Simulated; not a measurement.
`C/C=C(\F)CF` + `C=C(C)F` → `C/C(F)=C/CF` + `C/C=C\F`  (formal exchange of groups at a C–C bond)

Computed with an electronic-structure code on PBE0-D4/def2-TZVP structures; ΔE is electronic, products minus reactants. CCSD(T)/CBS is the MP2 limit (def2-TZVPP, def2-QZVPP) plus CCSD(T) − MP2 in def2-TZVPP, frozen cores. Double bonds are as drawn, so ΔE can hold a change between cis and trans. Each species was taken in one conformer, which may not be the lowest.

```
         level  ΔE (kJ/mol)
MP2/def2-QZVPP          4.3
CCSD/CBS(def2)          5.4
```

(1) What does CCSD(T)/CBS give? (Estimate.)

Largest T1 diagnostic among the species: 0.011.

## Answers

(1) The calculation gave: +5.0 kJ/mol. The listed levels differ from it by -0.7, 0.4 kJ/mol.

CCSD(T)/CBS has its own doubt, a few kJ/mol and more with outer-core shells, so smaller differences from it don't rank the levels.

Wall times of runs on species here: CCSD(T)/def2-TZVPP single point (4 runs), 37 s to 8.4 min each. They ran on 2 to 4 threads of Arm Neoverse V1 (where recorded). Some shared hosts; development build.
